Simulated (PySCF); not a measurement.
# NH3: NMR shifts at several levels of theory

Aim: compute the NMR shifts of NH3 (`N`) at several levels, and see how far they spread and what each costs.

The runs use PySCF 2.14.0, with density-fitted response routines of our own; the level of theory stands in each step. All values are computed, except where a source is named. Atoms are numbered from 0 throughout.

## Step 1: The molecule as given

4 atoms, charge 0, multiplicity 1; geometry from: GFN2-xTB.

Bonds of the start (Å): N0–H1 1.01, N0–H2 1.01, N0–H3 1.01.

## Step 2: NMR shieldings: X3LYP/ANO-RCC-VDZP

What the job is given:

```
{"job": {"kind": "nmr", "xc": "X3LYP", "basis": "ANO-RCC-VDZP", "pop": false}, "charge": 0, "multiplicity": 1}
N      0.005567     0.002694     0.269341
H      0.924501    -0.196064    -0.106804
H     -0.630350    -0.700539    -0.086466
H     -0.289484     0.898682    -0.098925
```

With the program's defaults for keys left out, this is: GIAO X3LYP/ANO-RCC-VDZP NMR shielding, non-relativistic, gas phase.

Started as:

```
$ OMP_NUM_THREADS=1 python probes_run.py task.json out
```

The driver reads the jobs from task.json and runs them one after another.

Log:

```text
coarse grid: 2928 points
cycle   1  E = -56.5171148341  dE = -7.345e-02  |g| = 4.021e-01  |ddm| = 2.405e+00
cycle   2  E = -56.4885378795  dE =  2.858e-02  |g| = 5.392e-01  |ddm| = 7.137e-01
cycle   3  E = -56.5527229062  dE = -6.419e-02  |g| = 1.693e-02  |ddm| = 3.911e-01
cycle   4  E = -56.5527889332  dE = -6.603e-05  |g| = 2.158e-03  |ddm| = 1.329e-02
cycle   5  E = -56.5527899093  dE = -9.761e-07  |g| = 2.685e-04  |ddm| = 2.178e-03
final grid: 27112 points
cycle   6  E = -56.5505595378  dE = -6.165e-06  |g| = 3.939e-03  |ddm| = 1.404e-02
cycle   7  E = -56.5505565551  dE =  2.983e-06  |g| = 5.475e-03  |ddm| = 5.813e-03
cycle   8  E = -56.5505629311  dE = -6.376e-06  |g| = 7.203e-05  |ddm| = 3.542e-03
cycle   9  E = -56.5505629323  dE = -1.155e-09  |g| = 1.966e-05  |ddm| = 5.650e-05
cycle  10  E = -56.5505629324  dE = -1.008e-10  |g| = 1.096e-06  |ddm| = 2.694e-05
converged SCF energy = -56.5505629324

GIAO shielding tensors (ppm)
atom      isotropic    diamagn.    paramagn.     s11        s22        s33       span
  0 N      274.443     303.873     -29.430    230.515    296.400    296.413     65.898
  1 H       32.223      31.078       1.145     26.382     27.304     42.984     16.603
  2 H       32.220      31.079       1.141     26.380     27.301     42.979     16.599
  3 H       32.221      31.077       1.144     26.381     27.302     42.981     16.600
```

Run time: 0.65 s. Hardware: 1 thread of Intel Xeon at 2.30GHz, shared host.

The references, computed at this level on geometries of the same kind, shield at (ppm): ¹H TMS 31.86, ¹⁵N NH3 274.4. Their shielding less the atom's gives the shift. The references are single molecules in the gas phase, so shifts against H2O, NH3, PH3, H3PO4 or CFCl3 are not on the usual liquid scales and can be off by tens of ppm. This molecule is itself the reference for ¹⁵N, where its shift is zero by definition. Atoms listed in one row are averaged.

```tsv
atoms	environment	σ (ppm)	δ (ppm)
H1, H2, H3	hydrogen on a nitrogen	32.22	-0.36
N0	nitrogen bonded to 3 H	274.4	0.0
```

## Step 3: NMR shieldings: PW91/ANO-RCC-VDZP

What the job is given:

```
{"job": {"kind": "nmr", "xc": "PW91", "basis": "ANO-RCC-VDZP", "pop": false}, "charge": 0, "multiplicity": 1}
N      0.005567     0.002694     0.269341
H      0.924501    -0.196064    -0.106804
H     -0.630350    -0.700539    -0.086466
H     -0.289484     0.898682    -0.098925
```

With the program's defaults for keys left out, this is: GIAO PW91/ANO-RCC-VDZP NMR shielding, non-relativistic, gas phase.

Log:

```text
coarse grid: 2928 points
cycle   1  E = -56.5015439520  dE = -4.454e-02  |g| = 4.886e-01  |ddm| = 2.411e+00
cycle   2  E = -56.3958272434  dE =  1.057e-01  |g| = 8.317e-01  |ddm| = 1.061e+00
cycle   3  E = -56.5542097833  dE = -1.584e-01  |g| = 2.041e-02  |ddm| = 6.991e-01
cycle   4  E = -56.5543078426  dE = -9.806e-05  |g| = 4.360e-03  |ddm| = 2.090e-02
cycle   5  E = -56.5543121931  dE = -4.350e-06  |g| = 4.585e-04  |ddm| = 4.444e-03
final grid: 27112 points
cycle   6  E = -56.5504132646  dE = -7.775e-06  |g| = 6.964e-03  |ddm| = 2.016e-02
cycle   7  E = -56.5503923106  dE =  2.095e-05  |g| = 1.209e-02  |ddm| = 1.289e-02
cycle   8  E = -56.5504236174  dE = -3.131e-05  |g| = 1.984e-04  |ddm| = 8.469e-03
cycle   9  E = -56.5504236263  dE = -8.976e-09  |g| = 8.365e-06  |ddm| = 1.987e-04
cycle  10  E = -56.5504236264  dE = -1.867e-11  |g| = 9.531e-07  |ddm| = 9.030e-06
converged SCF energy = -56.5504236264

GIAO shielding tensors (ppm)
atom      isotropic    diamagn.    paramagn.     s11        s22        s33       span
  0 N      275.489     304.112     -28.623    230.263    298.096    298.109     67.846
  1 H       32.325      31.104       1.221     26.529     27.460     42.987     16.459
  2 H       32.322      31.105       1.217     26.527     27.457     42.982     16.455
  3 H       32.323      31.104       1.219     26.528     27.457     42.984     16.456
```

It took 0.95 s on 1 thread of Intel Xeon at 2.30GHz, shared host.

Key values: δ N0 0.0, H1 -0.62 ppm (means over like atoms).

## Step 4: Nuclear shieldings: HF/pcseg-1

What the job is given:

```
{"job": {"kind": "nmr", "xc": "HF", "basis": "pcseg-1", "pop": false}, "charge": 0, "multiplicity": 1}
N      0.005567     0.002694     0.269341
H      0.924501    -0.196064    -0.106804
H     -0.630350    -0.700539    -0.086466
H     -0.289484     0.898682    -0.098925
```

With the program's defaults for keys left out, this is: GIAO HF/pcseg-1 NMR shielding, non-relativistic, gas phase.

Log:

```text
final grid: 27112 points
cycle   1  E = -56.1671519771  dE = -1.514e-01  |g| = 2.178e-01  |ddm| = 1.498e+00
cycle   2  E = -56.1785742578  dE = -1.142e-02  |g| = 6.162e-02  |ddm| = 1.797e-01
cycle   3  E = -56.1794431131  dE = -8.689e-04  |g| = 2.167e-02  |ddm| = 5.142e-02
cycle   4  E = -56.1795719397  dE = -1.288e-04  |g| = 4.733e-03  |ddm| = 1.773e-02
cycle   5  E = -56.1795823904  dE = -1.045e-05  |g| = 9.759e-04  |ddm| = 6.814e-03
cycle   6  E = -56.1795833864  dE = -9.960e-07  |g| = 2.665e-04  |ddm| = 2.814e-03
cycle   7  E = -56.1795834635  dE = -7.711e-08  |g| = 2.364e-05  |ddm| = 1.014e-03
cycle   8  E = -56.1795834639  dE = -3.918e-10  |g| = 3.218e-06  |ddm| = 7.694e-05
converged SCF energy = -56.1795834639

GIAO shielding tensors (ppm)
atom      isotropic    diamagn.    paramagn.     s11        s22        s33       span
  0 N      271.269     313.122     -41.853    241.477    286.154    286.176     44.698
  1 H       31.874      31.103       0.771     25.922     26.791     42.910     16.988
  2 H       31.871      31.103       0.768     25.920     26.787     42.906     16.985
  3 H       31.872      31.102       0.770     25.921     26.788     42.907     16.986
```

Run time: 0.11 s. Hardware: 1 thread of Intel Xeon at 2.30GHz, shared host.

Key values: δ N0 0.0, H1 0.48 ppm (means over like atoms).

## Step 5: NMR shieldings: LDA/pcseg-1

What the job is given:

```
{"job": {"kind": "nmr", "xc": "LDA", "basis": "pcseg-1", "pop": false}, "charge": 0, "multiplicity": 1}
N      0.005567     0.002694     0.269341
H      0.924501    -0.196064    -0.106804
H     -0.630350    -0.700539    -0.086466
H     -0.289484     0.898682    -0.098925
```

With the program's defaults for keys left out, this is: GIAO LDA/pcseg-1 NMR shielding, non-relativistic, gas phase.

Log:

```text
coarse grid: 2928 points
cycle   1  E = -56.0081434374  dE = -5.056e-02  |g| = 4.468e-01  |ddm| = 1.543e+00
cycle   2  E = -55.9234202961  dE =  8.472e-02  |g| = 7.622e-01  |ddm| = 8.389e-01
cycle   3  E = -56.0518194600  dE = -1.284e-01  |g| = 2.226e-02  |ddm| = 5.486e-01
cycle   4  E = -56.0519279244  dE = -1.085e-04  |g| = 3.267e-03  |ddm| = 2.170e-02
cycle   5  E = -56.0519300547  dE = -2.130e-06  |g| = 3.221e-04  |ddm| = 2.621e-03
final grid: 27112 points
cycle   6  E = -56.0605657557  dE = -6.618e-06  |g| = 3.658e-03  |ddm| = 7.117e-03
cycle   7  E = -56.0605600449  dE =  5.711e-06  |g| = 6.397e-03  |ddm| = 6.501e-03
cycle   8  E = -56.0605685778  dE = -8.533e-06  |g| = 8.737e-05  |ddm| = 4.169e-03
cycle   9  E = -56.0605685795  dE = -1.740e-09  |g| = 1.206e-05  |ddm| = 9.345e-05
cycle  10  E = -56.0605685796  dE = -3.403e-11  |g| = 8.910e-07  |ddm| = 1.169e-05
converged SCF energy = -56.0605685796

GIAO shielding tensors (ppm)
atom      isotropic    diamagn.    paramagn.     s11        s22        s33       span
  0 N      276.507     312.458     -35.951    239.077    295.213    295.231     56.155
  1 H       31.739      30.439       1.300     25.951     26.547     42.718     16.767
  2 H       31.736      30.439       1.297     25.950     26.544     42.713     16.764
  3 H       31.737      30.438       1.298     25.950     26.544     42.715     16.764
```

Run time: 0.32 s. Hardware: 1 thread of Intel Xeon at 2.30GHz, shared host.

This run: δ N0 0.0, H1 -0.35 ppm (means over like atoms).

## Step 6: Nuclear shieldings: PBE/pcseg-1

What the job is given:

```
{"job": {"kind": "nmr", "xc": "PBE", "basis": "pcseg-1", "pop": false}, "charge": 0, "multiplicity": 1}
N      0.005567     0.002694     0.269341
H      0.924501    -0.196064    -0.106804
H     -0.630350    -0.700539    -0.086466
H     -0.289484     0.898682    -0.098925
```

Method: GIAO PBE/pcseg-1 NMR shielding, non-relativistic, gas phase.

Log:

```text
coarse grid: 2928 points
cycle   1  E = -56.4237111706  dE = -5.093e-02  |g| = 4.373e-01  |ddm| = 1.557e+00
cycle   2  E = -56.3469898101  dE =  7.672e-02  |g| = 7.287e-01  |ddm| = 8.376e-01
cycle   3  E = -56.4655204465  dE = -1.185e-01  |g| = 2.132e-02  |ddm| = 5.443e-01
cycle   4  E = -56.4656212672  dE = -1.008e-04  |g| = 2.855e-03  |ddm| = 2.098e-02
cycle   5  E = -56.4656228959  dE = -1.629e-06  |g| = 3.701e-04  |ddm| = 2.343e-03
final grid: 27112 points
cycle   6  E = -56.4685264600  dE =  5.621e-07  |g| = 9.325e-03  |ddm| = 1.240e-02
cycle   7  E = -56.4684912281  dE =  3.523e-05  |g| = 1.594e-02  |ddm| = 1.682e-02
cycle   8  E = -56.4685448132  dE = -5.359e-05  |g| = 1.078e-04  |ddm| = 1.067e-02
cycle   9  E = -56.4685448157  dE = -2.432e-09  |g| = 9.995e-06  |ddm| = 1.023e-04
cycle  10  E = -56.4685448157  dE = -2.476e-11  |g| = 1.072e-06  |ddm| = 1.024e-05
converged SCF energy = -56.4685448157

GIAO shielding tensors (ppm)
atom      isotropic    diamagn.    paramagn.     s11        s22        s33       span
  0 N      269.822     311.194     -41.372    233.552    287.947    287.966     54.414
  1 H       32.066      30.810       1.256     26.433     27.228     42.537     16.104
  2 H       32.063      30.811       1.252     26.432     27.225     42.533     16.101
  3 H       32.064      30.810       1.254     26.432     27.225     42.534     16.102
```

Run time: 0.34 s. Hardware: 1 thread of Intel Xeon at 2.30GHz, shared host.

In short: δ N0 0.0, H1 -0.29 ppm (means over like atoms).

## Step 7: Shielding tensors: BLYP/pcseg-1

What the job is given:

```
{"job": {"kind": "nmr", "xc": "BLYP", "basis": "pcseg-1", "pop": false}, "charge": 0, "multiplicity": 1}
N      0.005567     0.002694     0.269341
H      0.924501    -0.196064    -0.106804
H     -0.630350    -0.700539    -0.086466
H     -0.289484     0.898682    -0.098925
```

Method: GIAO BLYP/pcseg-1 NMR shielding, non-relativistic, gas phase.

Log:

```text
coarse grid: 2928 points
cycle   1  E = -56.4673418106  dE = -4.252e-02  |g| = 4.553e-01  |ddm| = 1.566e+00
cycle   2  E = -56.3757579355  dE =  9.158e-02  |g| = 7.796e-01  |ddm| = 9.061e-01
cycle   3  E = -56.5126694329  dE = -1.369e-01  |g| = 2.233e-02  |ddm| = 6.015e-01
cycle   4  E = -56.5127824464  dE = -1.130e-04  |g| = 3.285e-03  |ddm| = 2.348e-02
cycle   5  E = -56.5127846233  dE = -2.177e-06  |g| = 3.713e-04  |ddm| = 2.687e-03
final grid: 27112 points
cycle   6  E = -56.5171005738  dE = -2.371e-06  |g| = 6.861e-03  |ddm| = 1.021e-02
cycle   7  E = -56.5170796614  dE =  2.091e-05  |g| = 1.209e-02  |ddm| = 1.279e-02
cycle   8  E = -56.5171105569  dE = -3.090e-05  |g| = 6.859e-05  |ddm| = 8.184e-03
cycle   9  E = -56.5171105580  dE = -1.075e-09  |g| = 1.064e-05  |ddm| = 8.057e-05
cycle  10  E = -56.5171105580  dE = -2.660e-11  |g| = 1.214e-06  |ddm| = 1.076e-05
converged SCF energy = -56.5171105580

GIAO shielding tensors (ppm)
atom      isotropic    diamagn.    paramagn.     s11        s22        s33       span
  0 N      267.630     310.113     -42.483    229.991    286.439    286.460     56.469
  1 H       32.153      30.790       1.363     26.586     27.430     42.444     15.858
  2 H       32.151      30.790       1.360     26.585     27.427     42.440     15.855
  3 H       32.151      30.789       1.362     26.586     27.427     42.441     15.855
```

Wall time 0.34 s (1 thread of Intel Xeon at 2.30GHz, shared host).

This run: δ N0 0.0, H1 -0.25 ppm (means over like atoms).

[end of part 1 of 2]
